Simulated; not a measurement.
System: N, charge 0, quartet.

Total energies in hartree. Radicals and triplets start from unrestricted determinants; spin-orbit coupling is neglected. Cores are frozen in correlated methods. No relativity.

```tsv
species	HF/aug-cc-pVTZ	CCSD(T)/aug-cc-pVTZ	HF/aug-cc-pVQZ	CCSD(T)/aug-cc-pVQZ	CCSDT(Q)/aug-cc-pVQZ
1: N (quartet)	-54.40116	-54.51692	-54.40382	-54.52551	-54.52590
2: N+ (triplet)	-53.89044	-53.98500	-53.89323	-53.99264	-53.99298
```

Question: Work out the first ionisation energy (N+ (triplet) against N (quartet)) in eV: take Hartree-Fock from aug-cc-pVQZ, extrapolate the CCSD(T) correlation energy as X^-3 (X = 3, 4), and add CCSDT(Q) - CCSD(T) in aug-cc-pVQZ. 1 hartree = 27.211 eV.

Answer: 
Species 1: correlation (64·(-0.12169) - 27·(-0.11576))/37 = -0.12602; step -0.00039; E1 = -54.40382 + (-0.12602) + (-0.00039) = -54.53023
Species 2: correlation (64·(-0.09941) - 27·(-0.09456))/37 = -0.10295; step -0.00034; E2 = -53.89323 + (-0.10295) + (-0.00034) = -53.99652
-1·E1 +1·E2 = 0.53371 hartree = 14.52 eV. Measured: 14.53 eV (NIST values in pymatgen's periodic table), between the lowest fine-structure levels. The composite differs from it by -0.01 eV; core, relativistic and spin-orbit terms are not in it.
